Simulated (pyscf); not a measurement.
**Elimination: `[CH3][CH]([CH3])[CH3]` → `[CH4]` + `[CH2]=[CH][CH3]`**

Gas phase, singlet surface, charge 0. Bonds broken: C1–C2, C3–H9. Bonds formed: C1–H9. Single points on ωB97X-D3(BJ)/def2-SVP structures (PySCF, gas phase).

Transition state (Å):

```xyz
14

C     -2.0946     0.4498     0.7535
C      0.2948    -0.2665     0.9413
C     -0.3109    -1.3921     0.3096
C      1.1530     0.7162     0.2004
H     -2.9008     1.1836     0.9162
H     -1.4172     0.6859    -0.0567
H     -1.8334    -0.1445     1.6197
H      0.3823    -0.2584     2.0328
H     -1.4898    -1.0248     0.1656
H     -0.4166    -2.2967     0.9241
H      0.0285    -1.6069    -0.7141
H      0.8440     0.8103    -0.8531
H      1.1331     1.7144     0.6624
H      2.2060     0.3753     0.2009
```

One imaginary mode, 1134i cm⁻¹; descent along it reached the two sides named. The reactant-side lengths below are from where the descent stopped, short of the relaxed minimum.

```csv
bond,change,reactant side (Å),saddle,product side
C1–C2,breaks,1.505,2.502,3.9
C3–H9,breaks,1.102,1.243,3.0
C1–H9,forms,2.570,1.699,1.099
```

Electronic energies relative to the reactant's lowest minimum found (kcal/mol):

```tsv
level	barrier	reaction energy	reverse barrier
ωB97X-D3(BJ)/def2-TZVP	113.5	+24.8	88.8
PBE/def2-TZVP	94.5	+20.5	74.0
r²SCAN/def2-TZVP	100.2	+22.5	77.6
B3LYP-D3(BJ)/def2-TZVP	101.5	+19.9	81.6
PBE0-D3(BJ)/def2-TZVP	105.5	+25.5	80.0
M06-2X/def2-TZVP	109.7	+23.1	86.6
ωB97M-D3(BJ)/def2-TZVP	109.1	+22.6	86.5
HF/def2-TZVP	131.0	+16.5	114.5
```

With ωB97M-D3(BJ)/def2-TZVP energies and thermal terms (ideal gas, 1 atm, RRHO with modes under 100 cm⁻¹ raised to 100, one conformer, R ln 2 for rigid chiral ones), in kcal/mol:

| T (K) | ΔH‡ | ΔG‡ | ΔH | ΔG |
|---|---|---|---|---|
| 298 | 104.5 | 103.1 | +19.4 | +8.1 |
| 600 | 104.8 | 101.6 | +19.3 | -3.5 |
| 900 | 105.0 | 99.9 | +18.6 | -14.7 |
| 1200 | 104.9 | 98.3 | +17.6 | -25.7 |

The same reactants have a lower exit, to CH₃• + H₃C–CH•–CH₃ (no saddle counted: cutting one bond costs +94.2 kcal/mol at ωB97M-D3(BJ), against +109.1 kcal/mol here). This is the saddle that the search found; another between the same sides may lie lower. The saddle was located with a restricted solution, which is unstable towards spin polarisation: a lower spin-polarised solution exists at this structure, so biradical character is likely and single-reference numbers are less safe.
